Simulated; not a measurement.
Nudged elastic band run: CH$_{8}$BN

Input:

```yaml
crystal:
  periodic: [false, false, false]
  atoms:
    - { symbol: B, position_ang: [0.11491, -0.262149, 0.066989] }
    - { symbol: H, position_ang: [0.479873, 0.618457, 0.822185] }
    - { symbol: H, position_ang: [0.98538, -0.639475, -0.693631] }
    - { symbol: H, position_ang: [-0.939349, -0.018141, -0.486427] }
    - { symbol: "N", position_ang: [-0.197905, -1.547948, 1.028454] }
    - { symbol: H, position_ang: [-0.554937, -2.303816, 0.446035] }
    - { symbol: C, position_ang: [0.966433, -2.016758, 1.79875] }
    - { symbol: H, position_ang: [1.756426, -2.276962, 1.092393] }
    - { symbol: H, position_ang: [1.31745, -1.187287, 2.414989] }
    - { symbol: H, position_ang: [0.722035, -2.878323, 2.428347] }
    - { symbol: H, position_ang: [-0.954016, -1.294798, 1.662614] }
basis:
  gaussian: { orbitals: "6-31G*" }
hamiltonian:
  xc: pbe0
neb:
  order_check: false
  images: 5
  f_tol: 0.05
  max_iterations: 60
  final_atoms:
    - { symbol: B, position_ang: [0.37238792, -0.77719174, -0.54122151] }
    - { symbol: H, position_ang: [-1.34855562, 0.28184953, 2.98198288] }
    - { symbol: H, position_ang: [1.44039795, -0.23716961, -0.64516369] }
    - { symbol: H, position_ang: [-0.53705844, -0.55444667, -1.29122707] }
    - { symbol: "N", position_ang: [0.18137983, -1.69475333, 0.48371897] }
    - { symbol: H, position_ang: [-0.71544723, -2.15537552, 0.57057242] }
    - { symbol: C, position_ang: [1.14742186, -2.10605345, 1.47876385] }
    - { symbol: H, position_ang: [1.35176013, -3.18278972, 1.42066535] }
    - { symbol: H, position_ang: [2.08289862, -1.56858233, 1.30635474] }
    - { symbol: H, position_ang: [0.80074205, -1.87885074, 2.49496066] }
    - { symbol: H, position_ang: [-1.07962705, 0.06616358, 2.32129142] }
  initial_path:
    images:
      - { positions_ang: [[0.11491, -0.262149, 0.066989], [0.479873, 0.618457, 0.822185], [0.98538, -0.639475, -0.693631], [-0.939349, -0.018141, -0.486427], [-0.197905, -1.547948, 1.028454], [-0.554937, -2.303816, 0.446035], [0.966433, -2.016758, 1.79875], [1.756426, -2.276962, 1.092393], [1.31745, -1.187287, 2.414989], [0.722035, -2.878323, 2.428347], [-0.954016, -1.294798, 1.662614]] }
      - { positions_ang: [[0.03954608, -0.18862779, 0.04197012], [0.28672415, 0.40325144, 1.05873035], [0.96064788, -0.41329324, -0.66627839], [-1.00707171, -0.0565567, -0.52244336], [-0.09289396, -1.62440696, 0.88224062], [-0.48323976, -2.39619801, 0.32113962], [0.95508135, -2.02520345, 1.79387839], [1.55910868, -2.55997697, 1.34207639], [1.50439403, -1.27967847, 2.18415593], [0.60498897, -2.49752682, 2.51601973], [-0.6309857, -1.16898303, 1.62920859]] }
      - { positions_ang: [[-0.03581784, -0.11510657, 0.01695124], [0.09357531, 0.18804587, 1.2952757], [0.93591575, -0.18711149, -0.63892578], [-1.07479442, -0.0949724, -0.55845972], [0.01211707, -1.70086593, 0.73602723], [-0.41154252, -2.48858001, 0.19624425], [0.9437297, -2.0336489, 1.78900678], [1.36179136, -2.84299194, 1.59175978], [1.69133805, -1.37206994, 1.95332287], [0.48794295, -2.11673064, 2.60369246], [-0.30795541, -1.04316805, 1.59580319]] }
      - { positions_ang: [[-0.11118176, -0.04158536, -0.00806763], [-0.09957354, -0.02715969, 1.53182105], [0.91118363, 0.03907027, -0.61157317], [-1.14251713, -0.13338809, -0.59447607], [0.11712811, -1.77732489, 0.58981385], [-0.33984528, -2.58096202, 0.07134887], [0.93237805, -2.04209434, 1.78413517], [1.16447404, -3.12600692, 1.84144317], [1.87828208, -1.46446141, 1.7224898], [0.37089692, -1.73593446, 2.69136519], [0.01507489, -0.91735308, 1.56239778]] }
      - { positions_ang: [[0.05000813, -0.28678749, -0.18578559], [-0.5159009, 0.07584338, 2.01520832], [1.0875884, -0.05300969, -0.62277001], [-0.94069757, -0.27374095, -0.82672641], [0.13854535, -1.74980104, 0.55444889], [-0.46504593, -2.43909985, 0.23775672], [1.00405932, -2.06341404, 1.68234473], [1.22690273, -3.14493452, 1.7011839], [1.94648759, -1.49916838, 1.58377812], [0.51417863, -1.78357322, 2.62589701], [-0.34982576, -0.5895142, 1.81536233]] }
      - { positions_ang: [[0.21119803, -0.53198961, -0.36350355], [-0.93222826, 0.17884646, 2.4985956], [1.26399318, -0.14508965, -0.63396685], [-0.738878, -0.41409381, -1.05897674], [0.15996259, -1.72227719, 0.51908393], [-0.59024658, -2.29723769, 0.40416457], [1.07574059, -2.08473374, 1.58055429], [1.28933143, -3.16386212, 1.56092462], [2.0146931, -1.53387536, 1.44506643], [0.65746034, -1.83121198, 2.56042883], [-0.7147264, -0.26167531, 2.06832687]] }
      - { positions_ang: [[0.37238792, -0.77719174, -0.54122151], [-1.34855562, 0.28184953, 2.98198288], [1.44039795, -0.23716961, -0.64516369], [-0.53705844, -0.55444667, -1.29122707], [0.18137983, -1.69475333, 0.48371897], [-0.71544723, -2.15537552, 0.57057242], [1.14742186, -2.10605345, 1.47876385], [1.35176013, -3.18278972, 1.42066535], [2.08289862, -1.56858233, 1.30635474], [0.80074205, -1.87885074, 2.49496066], [-1.07962705, 0.06616358, 2.32129142]] }
```

Command:

```bash
$ dft run input.yaml --threads 1 --pin off --max-ram 2048MiB --backend cpu --events-out ev --progress --plain --runs-dir out
```

Output, in part (warnings, iteration lines, the closing report on the highest movable image, with atoms numbered from 0):

```
NEB end point (image 0): max|allowed force component| = 1.983e-2 eV/Å (the criterion of neb.relax_end_points is 1.000e-2)
NEB end point (image 6): max|allowed force component| = 2.329e-2 eV/Å (the criterion of neb.relax_end_points is 1.000e-2)
NEB iter   1: max|band force component| = 8.109e0 eV/Å  barrier→ = 5.5099 eV  barrier← = 5.3164 eV  Δτ_max = 0.2000 Å  (154 SCF iters)
NEB iter   2: max|band force component| = 4.006e0 eV/Å  barrier→ = 3.7262 eV  barrier← = 3.5328 eV  Δτ_max = 0.2000 Å  (135 SCF iters)
NEB iter   3: max|band force component| = 1.361e0 eV/Å  barrier→ = 2.6090 eV  barrier← = 2.4156 eV  Δτ_max = 0.2000 Å  (129 SCF iters)
NEB iter   4: max|band force component| = 1.656e0 eV/Å  barrier→ = 2.2819 eV  barrier← = 2.0885 eV  Δτ_max = 0.1000 Å  (121 SCF iters)
NEB iter   5: max|band force component| = 5.159e-1 eV/Å  barrier→ = 2.1114 eV  barrier← = 1.9180 eV  CI = image 3  Δτ_max = 0.2000 Å  (118 SCF iters)
NEB iter   6: max|band force component| = 6.603e-1 eV/Å  barrier→ = 2.0542 eV  barrier← = 1.8607 eV  CI = image 3  Δτ_max = 0.1002 Å  (122 SCF iters)
NEB iter   7: max|band force component| = 3.375e-1 eV/Å  barrier→ = 2.0078 eV  barrier← = 1.8144 eV  CI = image 3  Δτ_max = 0.1000 Å  (117 SCF iters)
NEB iter   8: max|band force component| = 3.688e-1 eV/Å  barrier→ = 1.9608 eV  barrier← = 1.7674 eV  CI = image 3  Δτ_max = 0.0501 Å  (112 SCF iters)
NEB iter   9: max|band force component| = 3.270e-1 eV/Å  barrier→ = 1.9438 eV  barrier← = 1.7504 eV  CI = image 3  Δτ_max = 0.1004 Å  (113 SCF iters)
NEB iter  10: max|band force component| = 1.904e-1 eV/Å  barrier→ = 1.9177 eV  barrier← = 1.7243 eV  CI = image 3  Δτ_max = 0.0997 Å  (115 SCF iters)
NEB iter  11: max|band force component| = 1.351e-1 eV/Å  barrier→ = 1.9090 eV  barrier← = 1.7155 eV  CI = image 3  Δτ_max = 0.0747 Å  (114 SCF iters)
NEB iter  12: max|band force component| = 9.072e-2 eV/Å  barrier→ = 1.8995 eV  barrier← = 1.7061 eV  CI = image 3  Δτ_max = 0.0819 Å  (113 SCF iters)
NEB iter  13: max|band force component| = 8.473e-2 eV/Å  barrier→ = 1.8881 eV  barrier← = 1.6947 eV  CI = image 3  Δτ_max = 0.0410 Å  (111 SCF iters)
NEB iter  14: max|band force component| = 9.145e-2 eV/Å  barrier→ = 1.8824 eV  barrier← = 1.6890 eV  CI = image 3  Δτ_max = 0.0410 Å  (115 SCF iters)
NEB iter  15: max|band force component| = 1.611e-1 eV/Å  barrier→ = 1.8770 eV  barrier← = 1.6835 eV  CI = image 3  Δτ_max = 0.0205 Å  (110 SCF iters)
NEB iter  16: max|band force component| = 1.021e-1 eV/Å  barrier→ = 1.8745 eV  barrier← = 1.6811 eV  CI = image 3  Δτ_max = 0.0205 Å  (104 SCF iters)
NEB iter  17: max|band force component| = 9.974e-2 eV/Å  barrier→ = 1.8721 eV  barrier← = 1.6786 eV  CI = image 3  Δτ_max = 0.0410 Å  (103 SCF iters)
NEB iter  18: max|band force component| = 9.403e-2 eV/Å  barrier→ = 1.8676 eV  barrier← = 1.6742 eV  CI = image 3  Δτ_max = 0.0410 Å  (102 SCF iters)
NEB iter  19: max|band force component| = 1.007e-1 eV/Å  barrier→ = 1.8639 eV  barrier← = 1.6704 eV  CI = image 3  Δτ_max = 0.0205 Å  (100 SCF iters)
NEB iter  20: max|band force component| = 8.148e-2 eV/Å  barrier→ = 1.8622 eV  barrier← = 1.6688 eV  CI = image 3  Δτ_max = 0.0410 Å  (98 SCF iters)
NEB iter  21: max|band force component| = 6.820e-2 eV/Å  barrier→ = 1.8596 eV  barrier← = 1.6661 eV  CI = image 3  Δτ_max = 0.0820 Å  (102 SCF iters)
NEB iter  22: max|band force component| = 5.652e-2 eV/Å  barrier→ = 1.8567 eV  barrier← = 1.6633 eV  CI = image 3  Δτ_max = 0.0821 Å  (103 SCF iters)
NEB iter  23: max|band force component| = 3.817e-1 eV/Å  barrier→ = 1.8564 eV  barrier← = 1.6630 eV  CI = image 3  Δτ_max = 0.0410 Å  (103 SCF iters)
NEB iter  24: max|band force component| = 6.095e-2 eV/Å  barrier→ = 1.8564 eV  barrier← = 1.6629 eV  CI = image 3  Δτ_max = 0.0820 Å  (98 SCF iters)
NEB iter  25: max|band force component| = 9.033e-2 eV/Å  barrier→ = 1.8563 eV  barrier← = 1.6629 eV  CI = image 3  Δτ_max = 0.0410 Å  (99 SCF iters)
NEB iter  26: max|band force component| = 7.384e-2 eV/Å  barrier→ = 1.8563 eV  barrier← = 1.6629 eV  CI = image 3  Δτ_max = 0.0410 Å  (95 SCF iters)
NEB iter  27: max|band force component| = 5.255e-2 eV/Å  barrier→ = 1.8563 eV  barrier← = 1.6629 eV  CI = image 3  Δτ_max = 0.0410 Å  (95 SCF iters)
NEB iter  28: max|band force component| = 2.192e-2 eV/Å  barrier→ = 1.8563 eV  barrier← = 1.6629 eV  CI = image 3  Δτ_max = 0.0000 Å  (206 SCF iters)
Total energy: -3327.59041552 eV, -122.2866922485 hartree
Atom 0 at    -0.001779    -0.322414     0.218385 Å, force    -0.000074     0.002267    -0.002336 eV/Å
Atom 1 at    -0.938756     0.273538     1.039735 Å, force    -0.000439     0.000548    -0.000132 eV/Å
Atom 2 at     0.974458     0.340613     0.443212 Å, force     0.000005    -0.000431     0.000543 eV/Å
Atom 3 at    -0.535250    -0.257934    -0.855287 Å, force     0.000374     0.000306    -0.000109 eV/Å
Atom 4 at    -0.001742    -1.745400     0.859950 Å, force    -0.002006    -0.000805     0.002226 eV/Å
Atom 5 at    -0.385955    -2.470996     0.271209 Å, force    -0.000016    -0.000124    -0.000335 eV/Å
Atom 6 at     1.126345    -2.163313     1.662754 Å, force     0.002052    -0.000663     0.000809 eV/Å
Atom 7 at     0.913615    -3.108838     2.174367 Å, force     0.000122     0.000225    -0.000226 eV/Å
Atom 8 at     2.048071    -2.282043     1.072807 Å, force    -0.000347     0.000029     0.000038 eV/Å
Atom 9 at     1.325699    -1.407911     2.430024 Å, force    -0.000068    -0.000200    -0.000416 eV/Å
Atom 10 at    -0.828406    -0.662503     1.263542 Å, force     0.000397    -0.001152    -0.000062 eV/Å
Dipole moment:    -0.060012    -0.349441     0.199468 e Å
```

It converged. The profile has 2 maxima (images 1, 3) with wells between them (image 2): this band takes more than one step, which may be the mechanism or a detour left from its start path. Neighbouring images differ by up to 1.8 eV, so the band resolves the path poorly. A vibrational analysis at the climbing image gives one clearly imaginary mode, 1365i cm⁻¹: a first-order saddle point. The orbitals stay closed-shell, which can raise the energy where a bond breaks towards radicals; this wasn't checked here.

Final band (atoms are numbered from 1 in the order of the input):

```json
{"image": "0", "path coordinate (Å)": "0.00", "energy (kcal/mol)": "0.0", "B1–H2 (Å)": "1.22", "N5–H11 (Å)": "1.02", "H2–H11 (Å)": "2.53"}
{"image": "1", "path coordinate (Å)": "1.72", "energy (kcal/mol)": "2.8", "B1–H2 (Å)": "1.22", "N5–H11 (Å)": "1.02", "H2–H11 (Å)": "2.55"}
{"image": "2", "path coordinate (Å)": "3.44", "energy (kcal/mol)": "0.2", "B1–H2 (Å)": "1.22", "N5–H11 (Å)": "1.02", "H2–H11 (Å)": "2.44"}
{"image": "3", "path coordinate (Å)": "5.17", "energy (kcal/mol)": "42.8", "B1–H2 (Å)": "1.38", "N5–H11 (Å)": "1.42", "H2–H11 (Å)": "0.97"}
{"image": "4", "path coordinate (Å)": "6.55", "energy (kcal/mol)": "8.1", "B1–H2 (Å)": "2.68", "N5–H11 (Å)": "2.54", "H2–H11 (Å)": "0.74"}
{"image": "5", "path coordinate (Å)": "7.94", "energy (kcal/mol)": "5.9", "B1–H2 (Å)": "3.44", "N5–H11 (Å)": "2.80", "H2–H11 (Å)": "0.74"}
{"image": "6", "path coordinate (Å)": "9.33", "energy (kcal/mol)": "4.5", "B1–H2 (Å)": "4.06", "N5–H11 (Å)": "2.84", "H2–H11 (Å)": "0.75"}
```

The run took 3.7 min on 1 thread of Arm Neoverse V2 (shared host), peak memory 0.12 GiB.
